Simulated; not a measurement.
Input file:

```yaml
crystal:
  periodic: [false, false, false]
  atoms:
    - {symbol: Si, position_ang: [0.000000, 0.000000, 0.000000]}
    - {symbol: Si, position_ang: [0.000000, 0.000000, 6.338000]}
basis:
  gaussian: {orbitals: aug-cc-pVTZ}
total_charge: -1
magnetization: {spin_polarized: true, initial_magnetization: 3}
hamiltonian: {xc: {name: r2SCAN0}}
```

```sh
$ dft run in.yaml --threads 2 --pin off --events-out ev --progress --plain --max-ram 24576MiB --backend cuda --devices 0, --max-vram 18GiB
```

Log:

```
708 factors; their error is unknown
mean field evaluation 1: about -15746.9348 eV, gradient 4.1e0 eV
mean field evaluation 2: about -15747.1268 eV, gradient 2.1e0 eV
mean field evaluation 4: about -15747.1698 eV, gradient 3.2e-1 eV
mean field evaluation 8: about -15747.1734 eV, gradient 4.2e-1 eV
mean field evaluation 16: about -15748.7097 eV, gradient 2.7e-2 eV
mean field evaluation 32: about -15747.1593 eV, gradient 6.2e-1 eV
mean field evaluation 64: about -15748.5215 eV, gradient 2.8e-1 eV
mean field evaluation 96: about -15748.7066 eV, gradient 1.2e-1 eV
mean field evaluation 128: about -15748.5494 eV, gradient 5.6e-3 eV
mean field evaluation 160: about -15748.7686 eV, gradient 2.3e-2 eV
mean field evaluation 192: about -15748.7676 eV, gradient 1.0e-1 eV
mean field evaluation 224: about -15748.7629 eV, gradient 8.5e-1 eV
mean field -15748.76858454 eV, -578.7565705830 hartree, gradient 3.3e-6 eV, S^2 4.780751; 16 other end points of the search recorded, 0 dependent functions left out
reference -15748.76863319 eV, -578.7565723708 hartree; 16, 13 occupied and 84, 87 virtual orbitals, 708 factors
Total energy: -15748.76863319 eV, -578.7565723708 hartree
```

Ran on 2 threads of AMD EPYC 7R13 with a shared H100 80 GB, shared host: 19 s wall, 0.83 GiB peak host memory.
